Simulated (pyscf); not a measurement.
**Addition: H₃C–CH₂–C≡N + H atom (H•) -> H₃C–CH₂–C•=NH**

Gas phase, doublet surface, charge 0. Bonds broken: none. Bonds formed: N3–H6. Single points on ωB97X-D3(BJ)/def2-SVP structures (PySCF, gas phase).

Transition state (Å):

```xyz
10

C     -0.8803    -0.7268     0.2889
C     -1.9359     0.2716     0.0693
N     -2.6060     1.1915    -0.2062
H     -1.1993    -1.6675    -0.1883
H     -0.8250    -0.9293     1.3706
H     -1.9497     2.3922    -0.9392
C      0.4786    -0.2662    -0.2555
H      0.4258    -0.0806    -1.3386
H      0.8034     0.6639     0.2340
H      1.2395    -1.0395    -0.0721
```

One imaginary mode, 1230i cm⁻¹; descent along it reached the two sides named, in the forms told below.

```csv
bond,change,reactant side (Å),saddle,product side
N3–H6,forms,3.5,1.552,1.032
```

Electronic energies relative to the separated reactants (kcal/mol):

| level | barrier | reaction energy | reverse barrier |
|---|---|---|---|
| ωB97X-D3(BJ)/def2-TZVP | 8.8 | -22.7 | 31.5 |
| PBE/def2-TZVP | 2.4 | -24.8 | 27.2 |
| r²SCAN/def2-TZVP | 1.2 | -26.8 | 28.0 |
| B3LYP-D3(BJ)/def2-TZVP | 3.4 | -25.0 | 28.4 |
| PBE0-D3(BJ)/def2-TZVP | 4.7 | -25.5 | 30.1 |
| M06-2X/def2-TZVP | 8.9 | -20.5 | 29.4 |
| ωB97M-D3(BJ)/def2-TZVP | 8.4 | -21.4 | 29.9 |
| HF/def2-TZVP | 16.8 | -14.8 | 31.6 |

With ωB97M-D3(BJ)/def2-TZVP energies and thermal terms (ideal gas, 1 atm, RRHO with modes under 100 cm⁻¹ raised to 100, one conformer, R ln 2 for chiral ones without a mode under 150 cm⁻¹), in kcal/mol:

| T (K) | ΔH‡ | ΔG‡ | ΔH | ΔG |
|---|---|---|---|---|
| 298 | 8.2 | 14.5 | -16.5 | -9.4 |
| 600 | 7.7 | 21.1 | -17.2 | -1.9 |
| 900 | 7.4 | 27.8 | -17.6 | +5.8 |
| 1200 | 7.1 | 34.7 | -17.8 | +13.7 |

On the product side the descent ends in a point that may be a rotor saddle (no frequency run), 4.2 kcal/mol over the lowest minimum found and 27.3 kcal/mol under the saddle at ωB97X-D3(BJ)/def2-TZVP. This saddle turned up in a search for another step; its sides and bond changes are read from the two ends of the descent. H₃C–CH₂–C•=NH lies 11.5 kcal/mol over its isomer H₃C–C(CH₃)=N• (electronic energy, ωB97M-D3(BJ)/def2-TZVP). One saddle was located; it need not be the lowest between these sides.
